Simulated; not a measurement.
Energy profile

The step: CH₄N₂ ([NH][CH][NH2]) + NH₃ → CH₄N₂ ([NH][CH][NH2]) + NH₃; bonds formed: H1–N7, N5–H6; bonds broken: H1–N2, H6–N7 (atoms numbered as in the saddle structure below).

H1  (-0.763, 0.233, 0.796)
N2  (0.635, 0.653, 0.960)
C3  (1.259, 0.238, -0.121)
H4  (2.334, 0.441, -0.225)
N5  (0.639, -0.413, -1.083)
H6  (-0.760, -0.521, -0.650)
N7  (-1.562, -0.295, 0.150)
H8  (1.233, 1.136, 1.611)
H9  (1.240, -0.669, -1.850)
H10  (-2.300, 0.318, -0.171)
H11  (-1.955, -1.122, 0.581)
(Å)

Electronic energies by CCSD(T) at an estimated basis limit (MP2 extrapolated from triple and quadruple zeta, plus CCSD(T) − MP2 in triple zeta), on PBE0-D4/def2-TZVP structures; CH₇N₃, closed shell; no counterpoise correction. Computed with an electronic-structure code (basis: def2-TZVPP and def2-QZVPP); correlated methods freeze the cores. Extrapolation: Hartree–Fock as exp(−7.88 √X), correlation as X^−2.97.

(1) Give the profile in kcal/mol, counted from the separated reactants. (An estimate is asked for; the value comes from the calculation.)

T1 diagnostic: at most 0.014. The start structure is not quite a true minimum (one mode of 71i cm⁻¹).

Answers

(1) By the calculation:
| point | kcal/mol |
| --- | --- |
| separated: CH₄N₂ (linked as [NH][CH][NH2]; H1, N2, C3, H4, N5, H8, H9; singlet) + NH₃ (H6, N7, H10, H11; singlet) | 0.00 |
| start structure | -8.08 |
| saddle | 14.82 |
| end structure | -8.11 |
| separated: NH₃ (H1, N7, H10, H11; singlet) + CH₄N₂ (linked as [NH][CH][NH2]; N2, C3, H4, N5, H6, H8, H9; singlet) | 0.00 |

For scale, one of the runs: CCSD(T)/def2-TZVPP, 222 basis functions (an equivalent command: `dft run in.yaml --threads 4`). Hardware: 4 CPU threads, shared host. Wall time 55 s; peak host memory 3.7 GiB.
